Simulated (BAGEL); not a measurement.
# H2O2 (hydrogen peroxide) at CASPT2(14,10)/6-31G(d) (density fitting with qzvpp-jkfit, spherical functions)

Aim: the energy change on altering one bond length of H2O2 (hydrogen peroxide) at CASPT2(14,10)/6-31G* (density fitting with qzvpp-jkfit, spherical functions), from 2 runs. 

The results are computed with BAGEL 1.2.2.

## 1. The structure to begin with

H2O2 has 4 atoms, charge 0, and is taken as a singlet. SMILES: `OO`. Geometry: relaxed at PBE0-D4/def2-TZVP.

Bond lengths: O1–O2 1.426 Å, O1–H3 0.965 Å, O2–H4 0.965 Å. Angles: O1–O2–H4 101.1°, O2–O1–H3 101.1°.

## 2. The energy at CASPT2(14,10)/6-31G(d) (density fitting with qzvpp-jkfit, spherical functions)

job.json

```json
{ "bagel": [

{
  "title": "molecule",
  "basis": "6-31gs.json",
  "df_basis": "qzvpp-jkfit",
  "angstrom": "true",
  "geometry": [
    { "atom": "O", "xyz": [      -0.486800,      -0.581100,       0.030600 ] },
    { "atom": "O", "xyz": [       0.048300,       0.728400,       0.206900 ] },
    { "atom": "H", "xyz": [       0.186400,      -1.117000,       0.467400 ] },
    { "atom": "H", "xyz": [       0.252100,       0.969800,      -0.704900 ] }
  ]
},

{
  "title": "hf"
},

{
  "title": "casscf",
  "nstate": 1,
  "nact": 10,
  "nclosed": 2,
  "nspin": 0,
  "maxiter": 200,
  "natocc": "true"
},

{
  "title": "print",
  "file": "orbitals.molden",
  "orbitals": "true"
},

{
  "title": "smith",
  "method": "caspt2",
  "ms": "true",
  "xms": "true",
  "sssr": "true",
  "shift": 0.0,
  "ncore": 2
}

]}
```

The basis set 6-31G* is read from a file made from the Basis Set Exchange's data (not shown).

The run is started by

```
$ BAGEL_NUM_THREADS=1 BAGEL job.json > job.out
```

Log:

```text
* using 1 threads per process

  ===============================================================
  ===============================================================

  *** Geometry ***

  { "atom" : "O", "xyz" : [     -0.919919,     -1.098120,      0.057826 ] },
  { "atom" : "O", "xyz" : [      0.091274,      1.376477,      0.390984 ] },
  { "atom" : "H", "xyz" : [      0.352245,     -2.110824,      0.883258 ] },
  { "atom" : "H", "xyz" : [      0.476400,      1.832656,     -1.332068 ] },

  Number of auxiliary basis functions:      190

  Since a DF basis is specified, we compute 2- and 3-index integrals:
    o Being stored without compression. Storage requirement is 0.002 GB

  Number of basis functions:       32
  Number of electrons      :       18

    * METHOD: MOLECULE                             0.02

  *** RHF ***

  === Nuclear Repulsion ===
    37.2831187737

[... 8 lines left out ...]
    * SCF iteration converged.
[... 1 line left out ...]
    * Permanent dipole moment:
[... 22 lines left out ...]
    * Second-order optimization converged. *
[... 11 lines left out ...]
     * ci vector, state   0, <S^2> = 0.0000
[... 6 lines left out ...]
    * METHOD: CASSCF                               3.37

    * METHOD: PRINT                                0.00

  === SMITH program ===

    * freezing 2 orbitals

    * Approximate memory requirement for SMITH calulation per MPI process:
      o Storage requirement for T-amplitude, lambda, and residual is 0.00 GB
      o Storage requirement for MO integrals is 0.00 GB
    * Calculating and saving rdm4f

    * Zeroth order energy : state  0      -11.3071051152

    * CASPT2 iteration is performed using redundant basis

      ---- iteration ----

        0    -0.25583381     0.01354040      0.20
        1    -0.25739070     0.00117102      0.22
        2    -0.25741220     0.00012604      0.21
        3    -0.25741240     0.00001576      0.21
        4    -0.25741241     0.00000245      0.22
        5    -0.25741241     0.00000043      0.20

      -------------------

    * CASPT2 energy : state  0     -151.1257914143
        reference weight              0.9391329308

    * METHOD: SMITH                                9.14

  ===============================================================
```

Run time: 13 s. Hardware: 1 thread of Arm Neoverse V2, shared host; peak memory 1.7 GiB.

## 3. The distorted shape at the same level

job.json

```json
{ "bagel": [

{
  "title": "molecule",
  "basis": "6-31gs.json",
  "df_basis": "qzvpp-jkfit",
  "angstrom": true,
  "geometry": [
    { "atom": "O", "xyz": [      -1.025388,      -0.152357,      -0.318858 ] },
    { "atom": "O", "xyz": [      -0.490288,       1.157143,      -0.142558 ] },
    { "atom": "H", "xyz": [       0.186400,      -1.117000,       0.467400 ] },
    { "atom": "H", "xyz": [      -0.286488,       1.398543,      -1.054358 ] }
  ]
},

{
  "title": "hf"
},

{
  "title": "casscf",
  "nstate": 1,
  "nact": 10,
  "nclosed": 2,
  "maxiter": 200,
  "natocc": true
},

{
  "title": "print",
  "file": "orbitals.molden",
  "orbitals": true
},

{
  "title": "smith",
  "method": "caspt2",
  "ms": true,
  "xms": true,
  "sssr": true,
  "shift": 0.0,
  "ncore": 2
}

]}
```

The basis set 6-31G* is read from a file made from the Basis Set Exchange's data (not shown).

The run is started by

```
$ BAGEL_NUM_THREADS=1 BAGEL job.json > job.out
```

Log:

```text
* using 1 threads per process

  ===============================================================
  ===============================================================

  *** Geometry ***

  { "atom" : "O", "xyz" : [     -1.937702,     -0.287913,     -0.602554 ] },
  { "atom" : "O", "xyz" : [     -0.926510,      2.186683,     -0.269396 ] },
  { "atom" : "H", "xyz" : [      0.352245,     -2.110824,      0.883258 ] },
  { "atom" : "H", "xyz" : [     -0.541384,      2.642863,     -1.992448 ] },

  Number of auxiliary basis functions:      190

  Since a DF basis is specified, we compute 2- and 3-index integrals:
    o Being stored without compression. Storage requirement is 0.002 GB

  Number of basis functions:       32
  Number of electrons      :       18

    * METHOD: MOLECULE                             0.02

  *** RHF ***

  === Nuclear Repulsion ===
    34.7526964789

[... 8 lines left out ...]
    * SCF iteration converged.
[... 1 line left out ...]
    * Permanent dipole moment:
[... 22 lines left out ...]
    * Second-order optimization converged. *
[... 27 lines left out ...]
     * ci vector, state   0, <S^2> = -0.0000
[... 6 lines left out ...]
    * METHOD: CASSCF                               5.92

    * METHOD: PRINT                                0.00

  === SMITH program ===

    * freezing 2 orbitals

    * Approximate memory requirement for SMITH calulation per MPI process:
      o Storage requirement for T-amplitude, lambda, and residual is 0.00 GB
      o Storage requirement for MO integrals is 0.00 GB
    * Calculating and saving rdm4f

    * Zeroth order energy : state  0      -10.7589881051

    * CASPT2 iteration is performed using redundant basis

      ---- iteration ----

        0    -0.25214496     0.01102833      0.21
        1    -0.25318598     0.00086587      0.22
        2    -0.25319810     0.00010836      0.22
        3    -0.25319824     0.00001169      0.21
        4    -0.25319824     0.00000180      0.21
        5    -0.25319824     0.00000033      0.20

      -------------------

    * CASPT2 energy : state  0     -151.0247960983
        reference weight              0.9373652034

    * METHOD: SMITH                                9.56

  ===============================================================
```

It took 16 s on 1 thread of Arm Neoverse V2, shared host; peak memory 1.7 GiB.

## 4. What came out

At CASPT2(14,10)/6-31G* (density fitting with qzvpp-jkfit, spherical functions), 2 core orbitals frozen:

| quantity | value |
| --- | --- |
| first shape: total energy | -151.12579 Eh |
| distorted shape: total energy | -151.02480 Eh |
| energy change with the O1–H3 bond stretched from 0.965 to 1.737 Å | 2.748 eV |

What this shows: With the O1–H3 bond stretched from 0.965 to 1.737 Å the energy rises by 2.75 eV (265 kJ/mol). The first shape isn't relaxed at this level, so the change isn't measured from a minimum. 
